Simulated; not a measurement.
We consider tetradymite Bi2Te3, described by revPBE (PAW).

Settings: plane-wave cutoff 520 eV, 10×10×10 k mesh, Fermi–Dirac smearing 0.01 eV, scalar-relativistic PAW data made under PBE.

Response to compression and expansion:

Shape and atoms are relaxed at each volume.

| V (Å³/atom) | P (GPa) | direct gap at Γ (eV) | smallest gap on the k mesh (eV) | c (Å) |
|---|---|---|---|---|
| 45.660 | 0.04 | 1.212 | 0.914 | 39.590 |
| 46.612 | 0.03 | 1.214 | 0.920 | 40.413 |
| 47.563 | 0.00 | 1.212 | 0.920 | 41.193 |
| 48.514 | -0.01 | 1.213 | 0.923 | 42.004 |
| 49.465 | -0.01 | 1.213 | 0.925 | 42.816 |

The fundamental gap (0.92 eV at the equilibrium volume, with added k points) lies elsewhere than Γ–Γ.

Note: revPBE has no dispersion term, and here the layers have come apart: the relaxed cell lies far above the published volume. The series mainly changes the empty space between nearly free layers, so pressures and gaps barely move. It doesn't show how the bound crystal responds to pressure.

Spin–orbit coupling is not included; with these elements it can move the gap by several tenths of an eV or more.
